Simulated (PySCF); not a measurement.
C$_{5}$H$_{6}$O: calculation and literature

Structure with atom numbers: `[CH3:1][c:2]1[cH:3][cH:4][cH:5][o:6]1`; H(Xn) means a hydrogen on atom n.

Published estimates (parent shift plus substituent increments) and measurements: δ ¹H H(C5) 7.25; H(C4) 6.23; H(C3) 5.93 ppm (estimated from measurements, as parent shift plus tabulated substituent increment; solution, not stated per compound (mostly CDCl3 or CCl4); Pretsch, Buehlmann, Badertscher, Structure Determination of Organic Compounds, 4th ed. (2009)).

How the numbers were obtained: coordinates at the PBE0-D3(BJ)/def2-SVP level, shieldings: GIAO WP04/pcSseg-2, in PySCF (single conformer, rapidly exchanging positions averaged, in vacuum, relativity neglected).

Q: How close does the calculation come?

A: 
Reference values: estimated from measurements, as parent shift plus tabulated substituent increment (solution, not stated per compound (mostly CDCl3 or CCl4); Pretsch, Buehlmann, Badertscher, Structure Determination of Organic Compounds, 4th ed. (2009)).
| atoms | quantity | reference | computed | computed, scaled |
| --- | --- | --- | --- | --- |
| H(C5) | δ ¹H | 7.25 | 7.22 | 7.24 |
| H(C4) | δ ¹H | 6.23 | 6.24 | 6.28 |
| H(C3) | δ ¹H | 5.93 | 6.01 | 6.05 |

Computed shifts are σ(ref) − σ with the named reference compound (TMS for H and C) calculated as an isolated molecule at the same level. The measured values may be among those fitted. Shieldings were converted by linear fits to measured shifts (mostly CDCl3, TMS scale, for H and C): ¹H (scatter 0.17 ppm rms). A few per cent of atoms miss by over 2 rms, more outside the fitted compound classes.

Q: How far are the unscaled ¹H shifts from the references?

A: Mean signed difference +0.02 ppm, mean absolute 0.04 ppm over 3 comparisons; the largest is +0.08 ppm at H(C3) (hydrogen on an aromatic CH).

3 of the 6 published NMR values on file for this molecule are compared.

Run time: the WP04/pcSseg-2 NMR shielding run behind this (12 atoms in its input) took 36 s on one thread of Arm Neoverse V1, with a peak memory of 1.1 GiB. The host was shared with other jobs.
